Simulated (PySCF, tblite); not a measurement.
# C₃H₉N: changes of charge

Wanted: changes of charge for C₃H₉N (`CC(C)N`).

Computed with tblite 0.8.0 and PySCF 2.14.0 and routines of our own; the level stands in each step. Atoms count from 0.

## Step 1: The system as given

13 atoms, charge 0, multiplicity 1; geometry from: start built from the parent or by distance geometry.

## Step 2: Relaxing the molecule with GFN2-xTB

What the job is given:

```
{"job": {"kind": "relax", "xc": "GFN2-xTB", "basis": "xTB"}, "charge": 0, "multiplicity": 1}
C     -0.546600     1.122900     0.224200
C      0.003800    -0.101900    -0.437000
C      1.371900    -0.349200     0.244500
N     -0.909800    -1.163700    -0.137700
H     -0.123600     2.018000    -0.213500
H     -0.529500     1.102600     1.324800
H     -1.646700     1.143600    -0.039600
H      0.217200     0.026200    -1.496800
H      2.147600    -0.644700    -0.499800
H      1.254600    -1.178400     0.958800
H      1.664500     0.604000     0.727900
H     -1.089200    -1.825600    -0.930400
H     -1.823000    -0.752800     0.239200
```

Launch:

```console
> OMP_NUM_THREADS=1 python redox_run.py task.json out
```

The driver reads the jobs from task.json and runs them one after another.

The log of the run:

```text
step      E/eV     max force
  0    -378.22311    2.476
  1    -378.43399    0.864
  2    -378.48293    0.732
  3    -378.53211    0.643
  4    -378.56913    0.407
  5    -378.58376    0.297
  6    -378.59338    0.248
  7    -378.60339    0.246
  8    -378.61177    0.231
  9    -378.61875    0.237
 10    -378.62450    0.209
 11    -378.62924    0.187
 12    -378.63342    0.191
 13    -378.63742    0.185
 14    -378.64114    0.192
 15    -378.64393    0.143
 16    -378.64554    0.087
 17    -378.64662    0.072
 18    -378.64775    0.078
 19    -378.64928    0.129
 20    -378.65142    0.161
 21    -378.65435    0.156
 22    -378.65821    0.185
 23    -378.66299    0.242
 24    -378.66884    0.248
 25    -378.67666    0.266
 26    -378.68691    0.266
 27    -378.69995    0.360
 28    -378.71448    0.382
 29    -378.72801    0.281
 30    -378.73797    0.204
 31    -378.70942    0.855
 32    -378.74755    0.281
 33    -378.75186    0.213
 34    -378.76051    0.376
 35    -378.76716    0.101
 36    -378.76991    0.098
 37    -378.77308    0.192
 38    -378.77499    0.089
 39    -378.77628    0.090
 40    -378.77884    0.097
 41    -378.78020    0.122
 42    -378.78142    0.117
 43    -378.78291    0.130
 44    -378.78442    0.115
 45    -378.78613    0.103
 46    -378.78748    0.105
 47    -378.78874    0.088
 48    -378.79015    0.089
 49    -378.79166    0.103
 50    -378.79299    0.087
 51    -378.79415    0.108
 52    -378.79510    0.069
 53    -378.79580    0.062
 54    -378.79654    0.056
 55    -378.79746    0.055
 56    -378.79822    0.057
 57    -378.79890    0.059
 58    -378.79975    0.066
 59    -378.80072    0.064
 60    -378.80159    0.074
 61    -378.80217    0.055
 62    -378.80267    0.056
 63    -378.80312    0.051
 64    -378.80365    0.041
 65    -378.80402    0.036
 66    -378.80426    0.039
 67    -378.80439    0.031
 68    -378.80449    0.019
 69    -378.80454    0.016
 70    -378.80457    0.014
 71    -378.80460    0.013
 72    -378.80463    0.011
 73    -378.80465    0.014
 74    -378.80467    0.011
 75    -378.80468    0.006
```

Step by step: (not every step is listed)

```csv
step,energy from step 0 (eV),largest force (eV/Å)
0,0.0000,2.4763
1,-0.2109,0.8638
2,-0.2598,0.7315
3,-0.3090,0.6428
4,-0.3460,0.4072
5,-0.3606,0.2966
6,-0.3703,0.2483
7,-0.3803,0.2458
8,-0.3887,0.2308
14,-0.4180,0.1915
20,-0.4283,0.1607
26,-0.4638,0.2664
32,-0.5244,0.2807
38,-0.5519,0.0890
44,-0.5613,0.1150
50,-0.5699,0.0870
56,-0.5751,0.0571
62,-0.5796,0.0562
68,-0.5814,0.0191
70,-0.5815,0.0136
71,-0.5815,0.0126
72,-0.5815,0.0112
73,-0.5815,0.0136
74,-0.5816,0.0114
75,-0.5816,0.0060
```

Close pairs (by a distance rule), those that changed most:

```
  bond  before (Å)  after (Å)  change (Å)
N3–H12       1.070      1.014      -0.056
 C0–H6       1.131      1.088      -0.043
N3–H11       1.048      1.014      -0.034
 C0–C1       1.497      1.527      +0.030
 C2–H8       1.115      1.088      -0.027
 C1–N3       1.432      1.457      +0.025
 C1–C2       1.548      1.527      -0.022
C2–H10       1.108      1.087      -0.021
```

The final coordinates are the input of the step that follows.

## Step 3: Vibrational analysis with GFN2-xTB

What the job is given:

```
{"job": {"kind": "ir", "xc": "GFN2-xTB", "basis": "xTB"}, "charge": 0, "multiplicity": 1}
C     -0.634855     1.188568     0.350079
C     -0.057530    -0.027024    -0.370601
C      1.336509    -0.357191     0.156530
N     -0.927565    -1.168942    -0.120162
H      0.021181     2.047076     0.232638
H     -0.743177     0.965729     1.408175
H     -1.614080     1.442077    -0.051199
H      0.022442     0.210545    -1.450372
H      1.751598    -1.214036    -0.369932
H      1.276008    -0.598789     1.214069
H      2.005105     0.488771     0.021667
H     -0.579303    -1.993081    -0.597545
H     -1.865109    -0.982730    -0.458803
```

The log of the run:

```text
mode    cm-1     km/mol
  1     180.9      3.25
  2     225.0      0.61
  3     259.7     47.05
  4     362.4      0.73
  5     384.7      0.39
  6     463.5     11.34
  7     873.2      2.24
  8     910.8    107.92
  9     940.5      0.98
 10     973.7      0.40
 11    1010.6     13.12
 12    1037.7      0.00
 13    1169.0     67.74
 14    1197.7     18.66
 15    1224.9      3.08
 16    1335.5     39.48
 17    1351.0     18.07
 18    1400.9     10.59
 19    1410.8      7.52
 20    1485.4      0.65
 21    1492.9      0.39
 22    1494.3      0.97
 23    1503.9      4.27
 24    1564.5     25.45
 25    2760.0    141.83
 26    3025.4     51.37
 27    3029.0     26.06
 28    3039.7      8.62
 29    3044.7     68.37
 30    3047.8      8.27
 31    3052.0     46.98
 32    3392.4     13.96
 33    3422.9     14.52
ZPE 311.432  H(298)-E 328.925  G(298)-E 238.675 kJ/mol  S 302.70 J/(mol K)
```

Which atoms move in the most intense modes:

```
cm⁻¹  km/mol                        atoms
 260    47.0           H12 45 %, H11 44 %
 911   107.9  H11 27 %, H12 27 %, N3 16 %
1169    67.7    C1 32 %, H9 11 %, H5 11 %
1336    39.5             H7 65 %, C1 21 %
2760   141.8                      H7 94 %
3025    51.4             H6 74 %, H8 13 %
3045    68.4            H10 61 %, H4 32 %
3052    47.0             H9 72 %, H5 21 %
```

## Step 4: Optimising the geometry at PBE0-D3(BJ)/def2-SVP

The job, as its differences from that of step 3:

```diff
@@ -1,2 +1,2 @@
-{"job": {"kind": "ir", "xc": "GFN2-xTB", "basis": "xTB"}, "charge": 0, "multiplicity": 1}
+{"job": {"xc": "PBE0", "basis": "def2-SVP", "d3": "d3bj", "grid": 1, "kind": "geom"}, "charge": 0, "multiplicity": 1}
 C     -0.634855     1.188568     0.350079
```

The log of the run:

```text
step   0  E = -174.15502281  max force = 0.012249
step   1  E = -174.15607604  max force = 0.002856
step   2  E = -174.15609555  max force = 0.000167
step   3  E = -174.15609736  max force = 0.000197
optimisation converged
```

It took 13 s on 1 thread of Arm Neoverse V1, shared host; peak memory 0.42 GiB.

Relaxation path:

| step | energy from step 0 (eV) | largest force component (eV/Å) |
| --- | --- | --- |
| 0 | 0.0000 | 0.6299 |
| 1 | -0.0287 | 0.1469 |
| 2 | -0.0292 | 0.0086 |
| 3 | -0.0292 | 0.0101 |

Distances of close pairs at the start and the end, largest changes first:

| bond | before (Å) | after (Å) | change (Å) |
| --- | --- | --- | --- |
| C2–H9 | 1.086 | 1.101 | +0.015 |
| C0–H5 | 1.087 | 1.101 | +0.014 |
| C2–H8 | 1.088 | 1.102 | +0.014 |
| C0–H6 | 1.088 | 1.102 | +0.014 |
| C2–H10 | 1.087 | 1.100 | +0.014 |
| C0–H4 | 1.087 | 1.100 | +0.014 |
| C0–C1 | 1.527 | 1.521 | -0.005 |
| C1–C2 | 1.527 | 1.521 | -0.005 |

The final coordinates are the input of the step that follows.

```
                         at the end point                value
  point group (found at 0.08 Å tolerance)                   Cs
rotational constants (GHz, main isotopes)  8.414, 8.003, 4.689
                        dipole moment (D)                 1.28
```

## Step 5: Harmonic vibrations (C₃H₉N): PBE0-D3(BJ)/def2-SVP

What the job is given:

```
{"job": {"xc": "PBE0", "basis": "def2-SVP", "d3": "d3bj", "grid": 2, "kind": "hessian"}, "charge": 0, "multiplicity": 1}
C     -0.654975     1.171915     0.367527
C     -0.053908    -0.023678    -0.355586
C      1.334546    -0.352840     0.171469
N     -0.918826    -1.177711    -0.162528
H     -0.023271     2.065691     0.253332
H     -0.763200     0.949318     1.440532
H     -1.653932     1.416171    -0.028675
H      0.054739     0.255915    -1.428083
H      1.766175    -1.217101    -0.358880
H      1.282365    -0.606492     1.241769
H      2.022699     0.495945     0.041533
H     -0.557044    -1.979863    -0.675230
H     -1.845527    -0.991500    -0.541813
```

The log of the run:

```text
coarse grid: 9904 points
cycle   1  E = -174.0910136472  dE =  1.384e-01  |g| = 4.123e-01  |ddm| = 3.289e+00
cycle   2  E = -174.0784164624  dE =  1.260e-02  |g| = 4.831e-01  |ddm| = 9.271e-01
cycle   3  E = -174.1347832737  dE = -5.637e-02  |g| = 3.208e-02  |ddm| = 5.099e-01
cycle   4  E = -174.1349399995  dE = -1.567e-04  |g| = 1.780e-02  |ddm| = 4.635e-02
cycle   5  E = -174.1350124874  dE = -7.249e-05  |g| = 2.557e-03  |ddm| = 1.871e-02
cycle   6  E = -174.1350139247  dE = -1.437e-06  |g| = 6.467e-04  |ddm| = 2.768e-03
final grid: 92968 points
cycle   7  E = -174.1561130107  dE = -2.026e-05  |g| = 7.740e-03  |ddm| = 2.129e-02
cycle   8  E = -174.1561067202  dE =  6.290e-06  |g| = 9.296e-03  |ddm| = 1.726e-02
cycle   9  E = -174.1561285568  dE = -2.184e-05  |g| = 3.789e-04  |ddm| = 9.446e-03
cycle  10  E = -174.1561285855  dE = -2.878e-08  |g| = 1.448e-04  |ddm| = 4.917e-04
cycle  11  E = -174.1561285902  dE = -4.672e-09  |g| = 2.918e-05  |ddm| = 1.617e-04
cycle  12  E = -174.1561285904  dE = -1.800e-10  |g| = 9.622e-06  |ddm| = 4.419e-05
cycle  13  E = -174.1561285904  dE = -2.098e-11  |g| = 1.596e-06  |ddm| = 8.681e-06
converged SCF energy = -174.1561285904

mode    cm-1
  1     228.9
  2     275.9
  3     297.2
  4     365.9
  5     410.1
  6     476.7
  7     840.5
  8     845.0
  9     923.7
 10     962.2
 11    1008.3
 12    1052.0
 13    1166.4
 14    1213.7
 15    1262.0
 16    1361.6
 17    1374.6
 18    1401.3
 19    1416.9
 20    1456.1
 21    1464.7
 22    1466.0
 23    1482.8
 24    1635.1
 25    2939.4
 26    3048.5
 27    3051.8
 28    3140.9
 29    3142.3
 30    3156.5
 31    3160.2
 32    3532.3
 33    3616.5
ZPE 318.062  H(298)-E 334.997  G(298)-E 246.103 kJ/mol  S 298.15 J/(mol K)
```

Run time: 2.7 min. Hardware: 1 thread of Arm Neoverse V1, shared host; peak memory 1.4 GiB.

Zero-point energy 318.06 kJ/mol (xTB gave 311.43).

## Step 6: Single point (C3H9N): wB97X-D3(BJ)/ma-def2-TZVP

Geometry: PBE0-D3(BJ)/def2-SVP.

The job, as its differences from that of step 5:

```diff
@@ -1,2 +1,2 @@
-{"job": {"xc": "PBE0", "basis": "def2-SVP", "d3": "d3bj", "grid": 2, "kind": "hessian"}, "charge": 0, "multiplicity": 1}
+{"job": {"kind": "sp", "xc": "wB97X", "basis": "ma-def2-TZVP", "d3": "d3bj", "grid": 2}, "charge": 0, "multiplicity": 1}
 C     -0.654975     1.171915     0.367527
```

The log of the run:

```text
coarse grid: 9904 points
cycle   1  E = -174.6385895156  dE =  3.118e-01  |g| = 3.233e-01  |ddm| = 2.292e+00
cycle   2  E = -174.6538289772  dE = -1.524e-02  |g| = 2.438e-01  |ddm| = 6.158e-01
cycle   3  E = -174.6650747846  dE = -1.125e-02  |g| = 3.620e-02  |ddm| = 1.989e-01
cycle   4  E = -174.6653784373  dE = -3.037e-04  |g| = 1.265e-02  |ddm| = 7.679e-02
cycle   5  E = -174.6654164927  dE = -3.806e-05  |g| = 3.249e-03  |ddm| = 2.025e-02
cycle   6  E = -174.6654198096  dE = -3.317e-06  |g| = 5.750e-04  |ddm| = 8.749e-03
final grid: 92968 points
cycle   7  E = -174.6505937245  dE = -4.383e-05  |g| = 2.788e-03  |ddm| = 3.888e-02
cycle   8  E = -174.6505949062  dE = -1.182e-06  |g| = 1.864e-03  |ddm| = 5.549e-03
cycle   9  E = -174.6505956721  dE = -7.659e-07  |g| = 2.664e-04  |ddm| = 1.549e-03
cycle  10  E = -174.6505956948  dE = -2.267e-08  |g| = 1.138e-04  |ddm| = 7.203e-04
cycle  11  E = -174.6505956980  dE = -3.166e-09  |g| = 2.798e-05  |ddm| = 1.837e-04
converged SCF energy = -174.6505956980
```

It took 13 s on 1 thread of Arm Neoverse V1, shared host; peak memory 0.64 GiB.

Orbitals, density, ELF and potential are computed afterwards from the orbital file.

Frontier orbitals at wB97X/ma-def2-TZVP, with the share of their density that lies nearest to each atom:

| orbital | energy (eV) | lies on |
| --- | --- | --- |
| HOMO | -9.47 | N3 60 %; H7 13 %; H11, H12 about 7 % each |
| LUMO | 1.14 | H7, H11, H12 about 15 % each; H6, H8 about 13 % each; H4, H10 about 8 % each |

ELF in a plane through or near 7 of the atoms.

Ten even steps from '0' (0.00) to '9' (1.00):
```
0000000000000000000000000000
0000000000000000000000000000
0000000000000000000000000000
0000000000000000000000000000
0000000025640000566200000000
0000000379984004999730000000
0000000369994004999630000000
0000000258874114888521000000
0000367772817557181787630000
0000799995259779525999970000
0000899997566336657999980000
0000589982115875112899850000
0000001000246556410001000000
0000000006999569996000000000
0000000029999779998300000000
0000000017896336887200000000
0000000002441001442000000000
0000000000000000000000000000
0000000000000000000000000000
0000000000000000000000000000
```
The map spans 9.5 Å across and 9.2 Å up, centred on the molecule. Atoms in the plane (x, y in Å): C0 (1.3, 0.6), C2 (-1.3, 0.6), N3 (0.0, -1.5), H6 (2.2, 0.0), H8 (-2.2, 0.0), H11 (-0.8, -2.0), H12 (0.8, -2.0).

On the surface of density 0.002 e/bohr³ the electrostatic potential runs from -1.71 V near N3 to 1.37 V near H12.

## Step 7: Single point (C₃H₉N+ (doublet)): wB97X-D3(BJ)/ma-def2-TZVP

Geometry: PBE0-D3(BJ)/def2-SVP, that of another charge or spin state.

The job, as its differences from that of step 6:

```diff
@@ -1,2 +1,2 @@
-{"job": {"kind": "sp", "xc": "wB97X", "basis": "ma-def2-TZVP", "d3": "d3bj", "grid": 2}, "charge": 0, "multiplicity": 1}
+{"job": {"kind": "sp", "xc": "wB97X", "basis": "ma-def2-TZVP", "d3": "d3bj", "grid": 2}, "charge": 1, "multiplicity": 2}
 C     -0.654975     1.171915     0.367527
```

The log of the run:

```text
final grid: 92968 points
cycle   1  E = -174.2478423293  dE = -1.995e-02  |g| = 3.706e-01  |ddm| = 6.400e-01
cycle   2  E = -174.2524112429  dE = -4.569e-03  |g| = 3.479e-01  |ddm| = 4.198e-01
cycle   3  E = -174.3015931811  dE = -4.918e-02  |g| = 2.006e-02  |ddm| = 2.129e-01
cycle   4  E = -174.3019220972  dE = -3.289e-04  |g| = 1.221e-02  |ddm| = 2.640e-02
cycle   5  E = -174.3020900286  dE = -1.679e-04  |g| = 5.105e-03  |ddm| = 1.910e-02
cycle   6  E = -174.3021762966  dE = -8.627e-05  |g| = 2.730e-03  |ddm| = 1.611e-02
cycle   7  E = -174.3022076367  dE = -3.134e-05  |g| = 1.105e-03  |ddm| = 1.193e-02
cycle   8  E = -174.3022126105  dE = -4.974e-06  |g| = 3.804e-04  |ddm| = 5.691e-03
cycle   9  E = -174.3022129719  dE = -3.614e-07  |g| = 1.574e-04  |ddm| = 1.241e-03
cycle  10  E = -174.3022130426  dE = -7.067e-08  |g| = 5.289e-05  |ddm| = 5.705e-04
cycle  11  E = -174.3022130539  dE = -1.134e-08  |g| = 2.575e-05  |ddm| = 1.728e-04
cycle  12  E = -174.3022130568  dE = -2.930e-09  |g| = 1.261e-05  |ddm| = 7.991e-05
converged SCF energy = -174.3022130568
```

It took 22 s on 1 thread of Arm Neoverse V1, shared host; peak memory 0.74 GiB.

## Step 8: Relaxing the molecule with GFN2-xTB

This step treats C3H9N+ (doublet), labelled `CC(C)[NH2+]` (the label fixes atoms and charge, not where charge and spin sit).

What the job is given:

```
{"job": {"kind": "relax", "xc": "GFN2-xTB", "basis": "xTB"}, "charge": 1, "multiplicity": 2}
C     -0.638700     1.165800     0.362200
C     -0.064600    -0.015000    -0.378600
C      1.352000    -0.360500     0.174700
N     -0.921300    -1.163100    -0.183100
H     -0.026500     2.061900     0.264700
H     -0.774200     0.947600     1.431800
H     -1.653500     1.422000    -0.039700
H      0.066200     0.264900    -1.423100
H      1.775200    -1.223900    -0.360100
H      1.273000    -0.609200     1.247100
H      2.015800     0.492000     0.034700
H     -0.565500    -1.986600    -0.675400
H     -1.856700    -0.989200    -0.525200
```

The log of the run:

```text
step      E/eV     max force
  0    -365.10571    3.341
  1    -365.33227    1.619
  2    -365.42381    0.905
  3    -365.47411    0.746
  4    -365.51044    0.561
  5    -365.52437    0.437
  6    -365.53338    0.509
  7    -365.54354    0.388
  8    -365.54958    0.199
  9    -365.55365    0.153
 10    -365.55650    0.189
 11    -365.55829    0.156
 12    -365.55978    0.082
 13    -365.56101    0.074
 14    -365.56196    0.087
 15    -365.56268    0.081
 16    -365.56325    0.065
 17    -365.56386    0.075
 18    -365.56454    0.099
 19    -365.56519    0.075
 20    -365.56576    0.075
 21    -365.56622    0.040
 22    -365.56659    0.057
 23    -365.56682    0.041
 24    -365.56690    0.018
 25    -365.56695    0.017
 26    -365.56699    0.021
 27    -365.56703    0.023
 28    -365.56706    0.017
 29    -365.56710    0.020
 30    -365.56715    0.034
 31    -365.56722    0.043
 32    -365.56732    0.040
 33    -365.56743    0.028
 34    -365.56753    0.029
 35    -365.56763    0.037
 36    -365.56769    0.032
 37    -365.56774    0.018
 38    -365.56778    0.014
 39    -365.56783    0.024
 40    -365.56789    0.028
 41    -365.56793    0.016
 42    -365.56796    0.015
 43    -365.56799    0.020
 44    -365.56803    0.036
 45    -365.56809    0.044
 46    -365.56815    0.032
 47    -365.56818    0.010
```

Step by step: (not every step is listed)

```csv
step,energy from step 0 (eV),largest force (eV/Å)
0,0.0000,3.3415
1,-0.2266,1.6186
2,-0.3181,0.9046
3,-0.3684,0.7455
4,-0.4047,0.5606
5,-0.4187,0.4372
6,-0.4277,0.5093
7,-0.4378,0.3879
8,-0.4439,0.1985
11,-0.4526,0.1562
14,-0.4563,0.0874
17,-0.4581,0.0746
20,-0.4601,0.0748
23,-0.4611,0.0415
26,-0.4613,0.0206
29,-0.4614,0.0202
32,-0.4616,0.0396
35,-0.4619,0.0366
38,-0.4621,0.0140
41,-0.4622,0.0163
42,-0.4623,0.0152
43,-0.4623,0.0198
44,-0.4623,0.0358
45,-0.4624,0.0439
46,-0.4624,0.0320
47,-0.4625,0.0095
```

Close pairs (by a distance rule), those that changed most:

```
  bond  before (Å)  after (Å)  change (Å)
 C1–N3       1.446      1.389      -0.057
 C1–H7       1.089      1.126      +0.037
 C1–C2       1.560      1.524      -0.036
 C0–H6       1.121      1.088      -0.033
 C0–C1       1.508      1.524      +0.016
 C2–H9       1.104      1.091      -0.013
N3–H11       1.023      1.011      -0.013
 C2–H8       1.100      1.088      -0.012
```

The next job starts from the end point, and lists it.

## Step 9: Harmonic vibrations with GFN2-xTB

What the job is given:

```
{"job": {"kind": "ir", "xc": "GFN2-xTB", "basis": "xTB"}, "charge": 1, "multiplicity": 2}
C     -0.687763     1.189609     0.347342
C     -0.048634    -0.020413    -0.322990
C      1.354520    -0.383313     0.146749
N     -0.900060    -1.112153    -0.428736
H     -0.035105     2.055210     0.282646
H     -0.858916     0.963712     1.401206
H     -1.647467     1.445167    -0.097849
H      0.133088     0.349323    -1.371348
H      1.780962    -1.204120    -0.426481
H      1.309575    -0.696714     1.190829
H      2.019351     0.472119     0.073668
H     -0.536116    -2.052271    -0.500464
H     -1.902370    -0.999413    -0.364660
```

The log of the run:

```text
mode    cm-1     km/mol
  1     143.0      0.07
  2     199.1      0.28
  3     209.4      8.59
  4     342.9      3.89
  5     392.9      0.12
  6     426.8    167.93
  7     478.6     66.45
  8     839.9      2.39
  9     864.0     39.85
 10     927.4      0.24
 11     976.7      5.73
 12     988.0     17.94
 13     994.6     49.02
 14    1066.3     31.19
 15    1095.5     41.05
 16    1192.0     79.36
 17    1279.1     23.03
 18    1359.0    110.83
 19    1383.2     51.24
 20    1402.5      8.30
 21    1404.2     62.62
 22    1423.4     18.04
 23    1436.6      1.97
 24    1453.0     20.27
 25    2529.9     40.94
 26    2995.8     23.38
 27    3002.7     15.53
 28    3041.0      4.44
 29    3043.5      3.21
 30    3073.7      1.79
 31    3077.7      1.70
 32    3400.1    138.58
 33    3458.2     67.68
ZPE 298.473  H(298)-E 317.322  G(298)-E 222.783 kJ/mol  S 317.09 J/(mol K)
```

Which atoms move in the most intense modes:

| cm⁻¹ | km/mol | atoms |
| --- | --- | --- |
| 427 | 167.9 | H12 34 %, H11 34 %, C1 12 % |
| 479 | 66.5 | C1 30 %, N3 28 % |
| 1192 | 79.4 | C1 51 % |
| 1359 | 110.8 | H8 21 %, H6 21 %, H9 17 %, H5 16 % |
| 1383 | 51.2 | H9 15 %, H5 15 %, H6 13 %, H8 13 % |
| 1404 | 62.6 | H5 18 %, H12 17 %, H11 17 %, H9 11 % |
| 3400 | 138.6 | H11 48 %, H12 48 % |
| 3458 | 67.7 | H12 45 %, H11 45 % |

## Step 10: Geometry optimisation at PBE0-D3(BJ)/def2-SVP

This step treats C₃H₉N+ (doublet), labelled `CC(C)[NH2+]` (the label fixes atoms and charge, not where charge and spin sit).

The job, as its differences from that of step 9:

```diff
@@ -1,2 +1,2 @@
-{"job": {"kind": "ir", "xc": "GFN2-xTB", "basis": "xTB"}, "charge": 1, "multiplicity": 2}
+{"job": {"xc": "PBE0", "basis": "def2-SVP", "d3": "d3bj", "grid": 1, "kind": "geom"}, "charge": 1, "multiplicity": 2}
 C     -0.687763     1.189609     0.347342
```

The log of the run:

```text
step   0  E = -173.84518531  max force = 0.014326
step   1  E = -173.84773717  max force = 0.003500
step   2  E = -173.84778260  max force = 0.000372
step   3  E = -173.84778368  max force = 0.000130
optimisation converged
```

Wall time 21 s (1 thread of Arm Neoverse V1, shared host); peak memory 0.43 GiB.

Relaxation path:

| step | energy from step 0 (eV) | largest force component (eV/Å) |
| --- | --- | --- |
| 0 | 0.0000 | 0.7367 |
| 1 | -0.0694 | 0.1800 |
| 2 | -0.0707 | 0.0191 |
| 3 | -0.0707 | 0.0067 |

Close pairs (by a distance rule), those that changed most:

```
  bond  before (Å)  after (Å)  change (Å)
 C1–N3       1.389      1.410      +0.021
N3–H12       1.011      1.025      +0.015
N3–H11       1.011      1.025      +0.015
 C2–H8       1.088      1.100      +0.012
 C0–H6       1.088      1.100      +0.012
C2–H10       1.086      1.097      +0.012
 C0–H4       1.086      1.097      +0.011
 C2–H9       1.091      1.101      +0.010
```

The final coordinates are the input of the step that follows.

```
                         at the end point                value
  point group (found at 0.08 Å tolerance)                   Cs
rotational constants (GHz, main isotopes)  8.555, 7.762, 4.555
                                     ⟨S²⟩                0.755
```

(Continued in part 2 of 2.)
